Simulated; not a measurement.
Input for the program: R-revPBE/def2-TZVPPD on CH2O (SMILES C=O). Files ending in .json are basis or fitting sets from the Basis Set Exchange.

Input:
```yaml
crystal:
  periodic: [false, false, false]
  atoms:
    - {symbol: C, position_ang: [0.53482594, 0.35369837, 3.15491942]}
    - {symbol: O, position_ang: [0.71112801, -0.66706572, 2.54884473]}
    - {symbol: H, position_ang: [0.13985662, 1.26208066, 2.66342887]}
    - {symbol: H, position_ang: [0.75919196, 0.43559775, 4.23557870]}
basis:
  gaussian:
    orbitals: def2-TZVPPD.json
hamiltonian:
  xc: {name: revPBE}
scf: {lower_state_search: off}
```

Output:

```
WARN dft: RAYON_NUM_THREADS=1 ignored (pool sized by the plan → 1); use --threads N
Functional definition: revPBE
these checks for a lower state are left out or cut short: stability, starts, cluster_reference, orbital_swaps, neighbouring_geometries, increment
integrals: 0.02 GiB planned
476 factors; their error is unknown
mean field: 0.22 GiB planned
mean field evaluation 1: about -3112.4336 eV, gradient 4.5e1 eV
mean field evaluation 2: about -3097.9375 eV, gradient 9.6e1 eV
mean field evaluation 4: about -3116.2476 eV, gradient 4.6e0 eV
mean field evaluation 8: about -3116.2935 eV, gradient 1.9e-2 eV
mean field evaluation 16: about -3116.2794 eV, gradient 7.5e-6 eV
mean field -3116.27942340 eV, -114.5211565199 hartree, gradient 7.5e-6 eV, S^2 0.000000; 0 other end points of the search recorded, 0 dependent functions left out
reference -3116.27947225 eV, -114.5211583150 hartree; 8, 8 occupied and 103, 103 virtual orbitals, 476 factors
Total energy: -3116.27947225 eV, -114.5211583150 hartree
Checks for a lower state left out: stability, starts, cluster_reference, orbital_swaps, neighbouring_geometries, increment
```

The run converged.

Cost: about 0.7 core-seconds (a rough figure).
